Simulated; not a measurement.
Results of HSE06 (PAW) for rock-salt SrSe.

Numerical settings: plane-wave cutoff 460 eV, 8×8×8 k mesh, Fermi–Dirac smearing 0.01 eV, scalar-relativistic PAW data made under PBE.

Cell (relaxed at this level):

```yaml
crystal:
  lattice:
    - [0.00000, 3.13540, 3.13540]
    - [3.13540, 0.00000, 3.13540]
    - [3.13540, 3.13540, 0.00000]
  atoms:
    - { symbol: Sr, position: [0.00000, 0.00000, 0.00000] }
    - { symbol: Se, position: [0.50000, 0.50000, 0.50000] }
```

Give the computed bulk modulus, pressure derivative B′ of the bulk modulus, direct gap at Γ, smallest direct gap on the k points sampled and band gap.


- bulk modulus = 43.8 GPa
- pressure derivative B′ of the bulk modulus = 4.2
- direct gap at Γ = 3.88 eV
- smallest direct gap on the k points sampled = 3.73 eV
- band gap = 3.09 eV (on the SCF k mesh)

Spin–orbit coupling is not included.

It cost around 17 core-minutes (rough) of CPU time.
